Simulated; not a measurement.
## Smallest direct gap on the k points sampled of antifluorite Mg2Si at several levels of theory

No measured value is used here.

```tsv
level (code)	value (eV)
LDA	1.74
BLYP	1.95
PBE	1.89
PBEsol	1.82
RPBE	2.00
B3LYP (VWN-RPA form)	2.96
HSE06	?
PBE0	?
Hartree–Fock	?
G0W0@HSE06	2.65 ± 0.002
G0W0@PBEsol	2.35 ± 0.001
```

Complete the blanks.


- HSE06, value (eV): 2.50
- PBE0, value (eV): 3.11
- Hartree–Fock, value (eV): 7.64

Computed values are for a static lattice.  A ± on a computed value is a rough bar: the spread of its extrapolation, a floor set from checks against published values, or a statistical error. G0W0@HSE06: GW on a hybrid start was not checked against another program. Values are at the measured cell. Cutoffs and k meshes differ between the levels. The program's density-functional and Hartree–Fock values are scalar-relativistic unless marked +SOC, with PAW data made under PBE.
